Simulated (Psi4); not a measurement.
# C2F4 (SMILES FC(F)=C(F)F): HF/3-21G

Aim: the vertical ionisation energy of C2F4 at HF/3-21G, from 2 runs. 

Program for the calculation: Psi4 1.11.

## (1) The structure to begin with

The species is C2F4 (6 atoms), meant as a singlet with charge 0. SMILES: `FC(F)=C(F)F`. The coordinates come from a PBE0-D4/def2-TZVP relaxation.

Bond lengths: F1–C2 1.310 Å, C2–F3 1.310 Å, C2–C4 1.320 Å, C4–F5 1.310 Å, C4–F6 1.310 Å. Angles: F1–C2–F3 113.3°, F1–C2–C4 123.4°, F3–C2–C4 123.4°, C2–C4–F5 123.4°, C2–C4–F6 123.4°, F5–C4–F6 113.3°.

## (2) A single-point energy at HF/3-21G

Contents of job.dat:

```
memory 1600 mb

molecule geom {
  0 1
  F
  C 1 1.310403
  F 2 1.310461 1 113.27803
  C 2 1.31998 1 123.36136 3 -179.99481
  F 4 1.310425 2 123.36791 1 -0.00722
  F 4 1.310477 5 113.2713 2 179.99658
  symmetry c1
}

set reference rhf
set puream true
set e_convergence 1e-09
set d_convergence 1e-08
set scf_type pk

E, wfn = energy('hf/3-21G', return_wfn=True)
oeprop(wfn, 'QUADRUPOLE', 'MULLIKEN_CHARGES', 'WIBERG_LOWDIN_INDICES', title='HF')
```

Launch:

```
$ psi4 -n 1 job.dat job.out
```

job.out:

```text
[...]
  Running in c1 symmetry.
[...]
  Nuclear repulsion =  245.555227630409746
[...]
  Multiplicity = 1
[...]
  Nalpha       = 24
  Nbeta        = 24
[...]
    Number of basis functions: 54
[...]
   @RHF iter   1:  -470.76725303626995   -4.60584e-01   7.76543e-03 DIIS/ADIIS
[...]
   @RHF iter  10:  -470.85271006314258   -1.64846e-12   7.69063e-09 DIIS
[...]
    Orbital Energies [Eh]
    ---------------------
    Doubly Occupied:
       1A    -26.244863     2A    -26.243896     3A    -26.243816
       4A    -26.243366     5A    -11.404829     6A    -11.404628
       7A     -1.733839     8A     -1.716714     9A     -1.665641
      10A     -1.654671    11A     -1.117173    12A     -0.897336
      13A     -0.855785    14A     -0.831312    15A     -0.806715
      16A     -0.768291    17A     -0.758195    18A     -0.727227
      19A     -0.700877    20A     -0.696918    21A     -0.678880
      22A     -0.666069    23A     -0.656683    24A     -0.399939
[...]
  @RHF Final Energy:  -470.85271006314258
   => Energetics <=
    Nuclear Repulsion Energy =            245.5552276304097461
    One-Electron Energy =               -1142.5805507443519673
    Two-Electron Energy =                 426.1726130507996686
    Total Energy =                       -470.8527100631425810
[...]
 Multipole Moments:
 ------------------------------------------------------------------------------------
     Multipole            Electronic (a.u.)      Nuclear  (a.u.)        Total (a.u.)
 ------------------------------------------------------------------------------------
 L = 1.  Multiply by 2.5417464519 to convert [e a0] to [Debye]
 Dipole X            :          0.0000031            0.0000084            0.0000116
 Dipole Y            :         -0.0000055           -0.0000045           -0.0000100
 Dipole Z            :         -0.0001697           -0.0000547           -0.0002244
 Magnitude           :                                                    0.0002249
 L = 2.  Multiply by 1.3450342976 to convert [e a0^2] to [Debye ang]
 Quadrupole XX       :        -21.2594165            0.0000007          -21.2594158
 Quadrupole XY       :          0.0081868           -0.0081240            0.0000628
[...]
  Mulliken Charges: (a.u.)
   Center  Symbol    Alpha    Beta     Spin     Total
       1     F     4.68114  4.68114  0.00000 -0.36228
       2     C     2.63771  2.63771  0.00000  0.72458
       3     F     4.68114  4.68114  0.00000 -0.36228
       4     C     2.63772  2.63772  0.00000  0.72455
       5     F     4.68114  4.68114  0.00000 -0.36228
       6     F     4.68114  4.68114  0.00000 -0.36229
   Total alpha = 24.00000, Total beta = 24.00000, Total charge = -0.00000
  Wiberg Bond Indices using Orthogonal Lowdin Orbitals:
[...]
```

It took 1.7 s on 1 thread of Intel Xeon Platinum 8375C at 2.90GHz (Ice Lake), shared host; peak memory 0.2 GiB.

## (3) The doublet cation, same level

Contents of run.py:

```python
import psi4

psi4.set_memory(1600000000)
psi4.set_num_threads(1)
psi4.core.set_output_file('c2f4.out', False)

mol = psi4.geometry("""
1 2
F      1.169200    -1.134500    -0.708000
C      0.202500    -0.640200     0.025700
F     -0.337500    -1.520600     0.832300
C     -0.188400     0.618800    -0.041100
F      0.351500     1.499300    -0.847600
F     -1.155200     1.113100     0.692600
units angstrom
symmetry c1
no_reorient
no_com
""")

psi4.set_options({
    'basis': '3-21G',
    'reference': 'uhf',
    'puream': True,
    'e_convergence': 1e-09,
    'd_convergence': 1e-08,
    'scf_type': 'pk',
    'maxiter': 200,
})

E, wfn = psi4.energy('scf', return_wfn=True)
psi4.oeprop(wfn, 'MULLIKEN_CHARGES', 'MAYER_INDICES', 'DIPOLE')
print(f'scf energy: {E:.10f} Eh')
```

Launch:

```
$ python run.py
```

c2f4.out:

```text
[...]
  Running in c1 symmetry.
[...]
  Nuclear repulsion =  245.555220689731556
[...]
  Multiplicity = 2
[...]
  Nalpha       = 24
  Nbeta        = 23
[...]
    Number of basis functions: 54
[...]
   @UHF iter   1:  -470.30983602234323   -3.16794e-03   1.02845e-02 DIIS/ADIIS
[...]
   @UHF iter  13:  -470.48007283459202   -2.44427e-12   6.79405e-09 DIIS
[...]
   @S^2 Observed:                7.537909803E-01
[...]
    Orbital Energies [Eh]
    ---------------------
    Alpha Occupied:
       1A    -26.566519     2A    -26.565548     3A    -26.565468
       4A    -26.565021     5A    -11.781938     6A    -11.781775
       7A     -2.048720     8A     -2.027752     9A     -1.974718
      10A     -1.962542    11A     -1.489484    12A     -1.198373
      13A     -1.159568    14A     -1.135468    15A     -1.133776
      16A     -1.068025    17A     -1.060953    18A     -1.022891
      19A     -1.004003    20A     -0.999797    21A     -0.974280
      22A     -0.962451    23A     -0.960797    24A     -0.755903
    Alpha Virtual:
      25A     -0.187005    26A     -0.065709    27A      0.020064
[...]
  @UHF Final Energy:  -470.48007283459202
   => Energetics <=
    Nuclear Repulsion Energy =            245.5552206897315557
    One-Electron Energy =               -1127.7178597220199663
    Two-Electron Energy =                 411.6825661976964170
    Total Energy =                       -470.4800728345920220
  UHF NO Occupations:
  HONO-2 :   22  A 1.9995908
  HONO-1 :   23  A 1.9995495
[...]
 Multipole Moments:
 ------------------------------------------------------------------------------------
     Multipole            Electronic (a.u.)      Nuclear  (a.u.)        Total (a.u.)
 ------------------------------------------------------------------------------------
 L = 1.  Multiply by 2.5417464519 to convert [e a0] to [Debye]
 Dipole X            :         -0.6226286            0.6360818            0.0134532
 Dipole Y            :          0.9485788           -0.9688626           -0.0202838
 Dipole Z            :          0.6821024           -0.6967420           -0.0146396
 Magnitude           :                                                    0.0284032
[...]
  Mulliken Charges: (a.u.)
   Center  Symbol    Alpha    Beta     Spin     Total
       1     F     4.64028  4.59081  0.04947 -0.23108
       2     C     2.71945  2.31837  0.40108  0.96218
       3     F     4.64026  4.59082  0.04945 -0.23108
       4     C     2.71948  2.31838  0.40110  0.96214
       5     F     4.64027  4.59081  0.04946 -0.23108
       6     F     4.64027  4.59082  0.04945 -0.23108
   Total alpha = 24.00000, Total beta = 23.00000, Total charge =  1.00000
  Mayer Bond Indices:
[...]
```

The script printed:

```text
scf energy: -470.4800728346 Eh
```

Run time: 1.8 s. Hardware: 1 thread of Intel Xeon Platinum 8375C at 2.90GHz (Ice Lake), shared host; peak memory 0.2 GiB.

## (4) Results

Level: HF/3-21G.

| quantity | value |
| --- | --- |
| singlet C2F4: total energy | -470.85271 Eh |
| singlet C2F4: dipole moment | 0.00 D |
| singlet C2F4: HOMO energy | -10.88 eV |
| singlet C2F4: LUMO energy | 4.83 eV |
| singlet C2F4: HOMO–LUMO gap | 15.72 eV |
| doublet cation: total energy | -470.48007 Eh |
| doublet cation: HOMO energy (highest over α and β) | -20.57 eV |
| doublet cation: LUMO energy (lowest over α and β) | -9.38 eV |
| doublet cation: ⟨S²⟩ | 0.754 |
| vertical ionisation energy (to the doublet cation) | 10.140 eV |

What this shows: Removing an electron at fixed nuclei costs 10.14 eV (978 kJ/mol). −ε(HOMO) before ionisation, 10.88 eV, is 0.74 eV above this ionisation energy. Mulliken charges (singlet C2F4) run from -0.36 on F6 to +0.72 on C2. Mulliken charges (doublet cation) run from -0.23 on F1 to +0.96 on C2; they depend strongly on the basis.
